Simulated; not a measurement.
`C#CCCF` + H₂S → `C#CCCS` + H–F  (substitution at a C–F bond)

Isolated molecules relaxed with PBE0-D4/def2-TZVP; ΔE leaves out vibrations. CBS: MP2 limit from def2 TZ/QZ plus the TZ coupled-cluster correction, frozen cores. This one scheme is used for every species. Functionals use def2-TZVPP. One conformer a species, not always the lowest.

Is it downhill or uphill in electronic energy at CCSD(T)/CBS, and by how much? (An estimate is asked.)

The calculation gave: Downhill: ΔE = -40.8 kJ/mol.

What do these levels give: r2SCAN-D4, r2SCAN0-D4, PBE-QIDH, PBE, revPBE, BLYP, r2SCAN, PBE0, CAM-B3LYP, CCSD/def2-SVP, CCSD/def2-TZVPP, MP2/CBS(def2)? (An estimate is asked.)

Computed: r2SCAN-D4 -27.6, r2SCAN0-D4 -31.0, PBE-QIDH -37.9, PBE -26.7, revPBE -23.4, BLYP -13.1, r2SCAN -25.9, PBE0 -29.2, CAM-B3LYP -15.7, CCSD/def2-SVP -13.5, CCSD/def2-TZVPP -30.2, MP2/CBS(def2) -54.6 kJ/mol.

Largest T1 diagnostic among the species: 0.011.

At CCSD(T), def2-SVP lies +24.7 kJ/mol from the extrapolated value and def2-TZVPP +6.5 kJ/mol. From r2SCAN to r2SCAN0 (25 % exact exchange), in def2-TZVPP and without D4, ΔE moves by −3.1 kJ/mol. The D4 term adds −10.3 kJ/mol with B3LYP and −5.6 kJ/mol with PBE0; it sums over pairs of atoms, weighted by their polarisabilities, and B3LYP, whose exchange is more repulsive, gets the larger term.

B3LYP here is the variant with VWN-RPA as its local correlation; programs differ in this.

Wall-clock times of runs on species here (2 to 11 atoms): PBE0-D4/def2-TZVPP single point (4 runs), 0.15 to 2.5 s each; r2SCAN0-D4/def2-TZVPP single point (4 runs), 0.45 to 4.7 s each; PBE0-D4/def2-TZVP relaxation (4 runs), 0.6 to 28 s each; PBE0-D4/def2-TZVP vibrational analysis (4 runs), 1.2 s to 2.4 min each. They ran on 2 to 4 threads (processor not recorded). The program was a development build.
